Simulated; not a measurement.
Input (CCSD(T)/cc-pVQZ):

Input:
```yaml
crystal:
  periodic: [false, false, false]
  atoms:
    - {symbol: N, position_ang: [0.01342490, -0.00536040, -0.32055228]}
    - {symbol: O, position_ang: [1.05220958, 0.29165239, 0.17971679]}
    - {symbol: O, position_ang: [-1.06395637, -0.28696204, 0.10076646]}
basis:
  gaussian:
    orbitals: cc-pVQZ
magnetization: {spin_polarized: true, initial_magnetization: 1}
correlation: {method: ccsd_t, electrons: outside_noble_gas}
```

End of the output:

```
integrals: 0.77 GiB planned
1035 factors; integrals over basis functions are off by at most 5.5e-4 eV
mean field: 0.47 GiB planned
mean field evaluation 1: about -5551.9592 eV, gradient 2.8e1 eV
mean field evaluation 2: about -5551.9600 eV, gradient 2.8e1 eV
mean field evaluation 4: about -5554.5168 eV, gradient 2.7e0 eV
mean field evaluation 8: about -5554.5720 eV, gradient 1.8e-1 eV
mean field evaluation 16: about -5554.5628 eV, gradient 8.4e-1 eV
mean field evaluation 32: about -5554.5730 eV, gradient 1.2e-5 eV
mean field evaluation 64: about -5551.4006 eV, gradient 1.0e1 eV
mean field evaluation 96: about -5550.9722 eV, gradient 4.5e0 eV
mean field evaluation 128: about -5550.9280 eV, gradient 1.7e-1 eV
mean field evaluation 160: about -5550.9288 eV, gradient 7.6e-3 eV
mean field evaluation 192: about -5551.3592 eV, gradient 9.6e-4 eV
mean field -5554.57297986 eV, -204.1267919851 hartree, gradient 3.1e-6 eV, S^2 0.770498; 8 other end points of the search recorded, 0 dependent functions left out
determinant -5554.57297986 eV, -204.1267919851 hartree, with singles and doubles -5573.74521606 eV, -204.8313586699 hartree
determinant -5552.47433723 eV, -204.0496682908 hartree, with singles and doubles -5570.22526164 eV, -204.7020027311 hartree
determinant -5551.64215751 eV, -204.0190862505 hartree, with singles and doubles -5570.81028752 eV, -204.7235020355 hartree
determinant -5551.35923996 eV, -204.0086892220 hartree, with singles and doubles -5568.70432189 eV, -204.6461092260 hartree
3 core orbitals not correlated
reference -5554.57297986 eV, -204.1267919851 hartree; 9, 8 occupied and 153, 154 virtual orbitals, 1035 factors
second order -19.51676081 eV of doubles, -0.00000000 eV of singles
coupled cluster: 1.72 GiB planned
cycle   1  -18.89095098 eV  change    -1.9e0 eV  update   2.0e-2
cycle   2  -18.96827835 eV  change   -7.7e-2 eV  update   4.9e-3
cycle   3  -18.95613074 eV  change    1.2e-2 eV  update   2.4e-3
cycle   4  -18.95765881 eV  change   -1.5e-3 eV  update   9.2e-4
cycle   5  -18.95850050 eV  change   -8.4e-4 eV  update   4.9e-4
cycle   6  -18.95871139 eV  change   -2.1e-4 eV  update   1.8e-4
cycle   7  -18.95878336 eV  change   -7.2e-5 eV  update   6.4e-5
cycle   8  -18.95881982 eV  change   -3.6e-5 eV  update   2.1e-5
cycle   9  -18.95879721 eV  change    2.3e-5 eV  update   8.7e-6
cycle  10  -18.95879197 eV  change    5.2e-6 eV  update   2.5e-6
coupled cluster: 1.73 GiB planned
perturbative correction -1.06146538 eV, -0.0390081332 hartree
Total energy: -5574.59323721 eV, -204.8625228723 hartree
```

It need not be the lowest isomer of its formula.
